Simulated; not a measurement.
**Smallest direct gap on the k points sampled of A-type hexagonal La2O3 at several levels of theory**

No measured value is used here.

```
level (code)                              value (eV)  cell (Å³/atom)
----------------------------------------  ----------  --------------
LDA+SOC                                3.81           16.43
PBEsol+SOC                             3.85           16.43
RPBE                                   4.07           17.12
PBE-D3(BJ)                             3.97           16.26
r²SCAN+SOC                             4.33           16.43
dielectric-dependent PBE hybrid        5.79           16.43
PBE0+SOC                               6.14           16.43
r²SCAN0                                6.39           16.43
Hartree–Fock                          13.18           16.43
```

At these levels the smallest gap is indirect and lower: LDA+SOC 3.69, PBEsol+SOC 3.73, RPBE 3.87, PBE-D3(BJ) 3.85, r²SCAN+SOC 4.21, dielectric-dependent PBE hybrid 5.65, PBE0+SOC 5.99, r²SCAN0 6.24, Hartree–Fock 13.04 eV. Computed values are for a static lattice. Levels without +SOC have no spin–orbit coupling; where heavier elements are present it shifts gaps, mostly down, and can invert bands.  The dielectric-dependent PBE hybrid took an exact-exchange fraction of 0.209 (1/ε∞ as computed). Values are at the measured cell (atoms relaxed with PBEsol); RPBE at the level's own relaxed cell; PBE-D3(BJ) at the level's own equilibrium cell; r²SCAN+SOC at the level's own equilibrium cell. Cutoffs and k meshes differ between the levels. The program's density-functional and Hartree–Fock values are scalar-relativistic unless marked +SOC, with PAW data made under PBE.

The program is a first-principles code.
